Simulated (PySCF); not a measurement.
Ionisation and electron attachment of 1-propanethiol

Parent: 1-propanethiol, `CCCS` (C3H8S). Coordinates in Å; atoms count from 1 in this order:
```
C    -1.5774   -0.1565   -0.0401
C    -0.1085   -0.5392    0.0705
C     0.8206    0.6115   -0.2798
S     2.5916    0.1971   -0.2354
H    -1.8363    0.1533   -1.0652
H    -1.8296    0.6790    0.6324
H    -2.2295   -1.0026    0.2243
H     0.1162   -1.3937   -0.5887
H     0.1120   -0.8810    1.0966
H     0.6369    1.4827    0.3688
H     0.6479    0.9474   -1.3149
H     2.6565   -0.1005    1.0805
```

Energies: B3LYP-D3(BJ)/ma-def2-TZVP (PySCF, density fitting, integration grid level 2) on PBE0-D3(BJ)/ma-def2-SVP structures. The prefix ma- adds one diffuse s and one diffuse p function on all atoms but H. Zero-point and thermal terms (298.15 K, 1 bar) come from unscaled PBE0-D3(BJ)/ma-def2-SVP harmonic frequencies, with soft modes damped to free rotors in the entropy.

Frontier levels of the parent: HOMO -6.55 eV, LUMO -0.38 eV.

Oxidation to the radical cation:
- Vertical ionisation energy (electronic): 9.12 eV
- Adiabatic ionisation energy (with zero-point energy): 9.00 eV
- Adiabatic, electronic part: 9.04 eV
- Vertical gap at the product's structure: 8.94 eV
- Inner reorganisation energy (four-point): 175 meV
- Relaxation of product / of parent: 76 / 99 meV
- ⟨S²⟩ of the product: 0.754
- Largest spin populations: S4 0.88
- Largest changes of atomic charge: S4 0.67
- Distances that move most (Å): C3–S4 1.819 → 1.776; C2–C3 1.520 → 1.556; S4–H 1.351 → 1.365
- Potential in acetonitrile: 6.48 V absolute, 2.06 V against Fc+/Fc computed at 4.42 V (solvation -13 → -254 kJ/mol)
- Potential in DMSO: 6.47 V absolute, 2.06 V against Fc+/Fc computed at 4.41 V (solvation -13 → -256 kJ/mol)

Reduction to the radical anion:
* Vertical electron affinity (electronic): -0.71 eV
* Adiabatic electron affinity (with zero-point energy): -0.66 eV
* Adiabatic, electronic part: -0.72 eV
* Vertical gap at the product's structure: -0.69 eV
* ⟨S²⟩ of the product: 0.750
* Largest spin populations: S4 0.17, C1 0.15, H (on S4) 0.14, C3 0.13
* Largest changes of atomic charge: S4 -0.21, H (on S4) -0.14, C1 -0.13, C3 -0.10
* Distances that move most (Å): C3–S4 1.819 → 1.865; C1–H 1.101 → 1.109
* Potential in acetonitrile: 0.81 V absolute, -3.61 V against Fc+/Fc computed at 4.42 V (solvation -13 → -154 kJ/mol)
* Potential in DMSO: 0.83 V absolute, -3.58 V against Fc+/Fc computed at 4.41 V (solvation -13 → -155 kJ/mol)

Solvents are IEF-PCM continua (electrostatics only, gas-phase structures); absolute potentials refer to an electron at rest in vacuum. Fc+/Fc in acetonitrile, 4.42 V, is B3LYP-D3(BJ)/ma-def2-TZVP on PBE0-D3(BJ)/def2-SVP structures with GFN2-xTB thermal terms (carried over from another solvent by the shift found with PBE0). Benchmark calculations put it near 5.0 V in acetonitrile and DMSO, so it is about 0.6 V low, and the value against it can read up to that much too high. Fc+/Fc in DMSO, 4.41 V, is B3LYP-D3(BJ)/ma-def2-TZVP on PBE0-D3(BJ)/def2-SVP structures with GFN2-xTB thermal terms. Benchmark calculations put it near 5.0 V in acetonitrile and DMSO, so it is about 0.6 V low, and the value against it can read up to that much too high.

Measured values (NIST Chemistry WebBook, evaluated or the median of agreeing entries): adiabatic ionisation energy 9.20 eV (computed 9.00, difference -0.20).

Known limits: the gas-phase radical anion comes out unbound at this level, so its gas-phase values hang on the basis; a negative vertical affinity means that the electron isn't bound at that structure, so the value and what is derived from it hang on the basis.

Timing: the PySCF run behind this (12 atoms in its input) took 19 min of wall time on one thread of Arm Neoverse V2, with a peak memory of 0.68 GiB. The host was shared with other jobs, which can slow a run.
